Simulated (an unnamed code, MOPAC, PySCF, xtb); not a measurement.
Noncovalent pair: C2H2 (SMILES C#C) (first 4 atoms) with C2H2 (SMILES C#C); geometry from B3LYP-D3(BJ)/def2-TZVP.
(charge 0, multiplicity 1):
```json
[
 {"atom": "C", "x (Å)": "0.0274", "y (Å)": "-0.0638", "z (Å)": "-1.1616"},
 {"atom": "C", "x (Å)": "-0.0176", "y (Å)": "0.0086", "z (Å)": "0.0329"},
 {"atom": "H", "x (Å)": "0.0669", "y (Å)": "-0.1278", "z (Å)": "-2.2216"},
 {"atom": "H", "x (Å)": "-0.0559", "y (Å)": "0.0714", "z (Å)": "1.0955"},
 {"atom": "C", "x (Å)": "-0.3576", "y (Å)": "0.5095", "z (Å)": "3.8043"},
 {"atom": "C", "x (Å)": "0.3464", "y (Å)": "-0.4551", "z (Å)": "3.7201"},
 {"atom": "H", "x (Å)": "-0.9822", "y (Å)": "1.3662", "z (Å)": "3.8830"},
 {"atom": "H", "x (Å)": "0.9710", "y (Å)": "-1.3121", "z (Å)": "3.6451"}
]
```

Counterpoise-corrected where a basis set is named; no monomer relaxation. Rows marked so take none.

Rows in 3-21G, 6-31G* carry no dispersion term and start afresh at each structure (6-31G* with six Cartesian d functions). The state that AM1 reach isn't checked.

Codes used: unnamed code (Gaussian orbitals); MOPAC for AM1 (differences of heats of formation); PySCF for 3-21G rows, 6-31G* rows, the dispersion terms; xtb for the GFN methods.

```tsv
level	interaction energy (kcal/mol)
AM1	-0.40
GFN1-xTB	-0.64
HF/3-21G (no counterpoise)	-1.54
BP86/6-31G* (no counterpoise)	-1.26
revPBE-D4/def2-TZVPPD	-1.56
r2SCAN-D4/def2-TZVPPD	-1.45
B3LYP/3-21G (no counterpoise)	-1.94
CAM-B3LYP-D3(BJ)/def2-TZVPPD	___
wB97X-V/def2-TZVPPD	___
```

### Question
Some entries are withheld; supply them.

### Answer

- CAM-B3LYP-D3(BJ)/def2-TZVPPD, interaction energy (kcal/mol): -1.61
- wB97X-V/def2-TZVPPD, interaction energy (kcal/mol): -1.49

The unnamed code is a quantum-chemistry and plane-wave program.
